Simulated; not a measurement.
Ideal-gas functions of AlFHO, SMILES `[O][AlH][F]` radical at 298.15 K and 1 bar, from a frequency run at PBE0-D4/def2-TZVP.

Molar mass 62.99 g/mol, point group Cs (symmetry number 1), electronic degeneracy 2, moments of inertia 15.822, 72.275, 88.097 u Å². Harmonic wavenumbers (cm⁻¹, unscaled): 219, 476, 598, 759, 905, 2011.

Use S(trans) = R[1.5 ln M + 2.5 ln T − 1.1517]; rotational temperatures θ = 24.2544 K / I; S(rot) = R[ln(√π/σ · √(T³/θAθBθC)) + 1.5]; for each mode x = 1.438777 ν̃/T, S = R[x/(eˣ − 1) − ln(1 − e⁻ˣ)] and H = RT x/(eˣ − 1); 1 cm⁻¹ = 0.0119627 kJ/mol; R = 8.31446 J/(mol·K).

By hand: the entropy, in J/(mol·K).

Translation 160.5. Rotation: θ = 1.533, 0.3356, 0.2753 K, giving 96.4. Vibration, mode by mode: 8.23, 3.02, 1.90, 1.02, 0.57, 0.01, in all 14.7. Electronic 5.8. Sum 277.4 J/(mol·K).

By hand: H − E and G − E in kJ/mol, counted from the electronic energy.

Zero-point energy ½ × 4968 × 0.0119627 = 29.7; thermal vibration 2.8; translation, rotation and pV give 4 RT = 9.9. H − E = 42.4 kJ/mol, and G − E = 42.4 − 298.15 × 277.4/1000 = -40.3 kJ/mol.

Vibration gives 5 % of the entropy.

Wall times of runs on this molecule (4 atoms): PBE0-D4/def2-TZVP relaxation, 24 s; PBE0-D4/def2-TZVP vibrational analysis, 32 s. They ran on 2 threads (processor not recorded). The program was a development build.
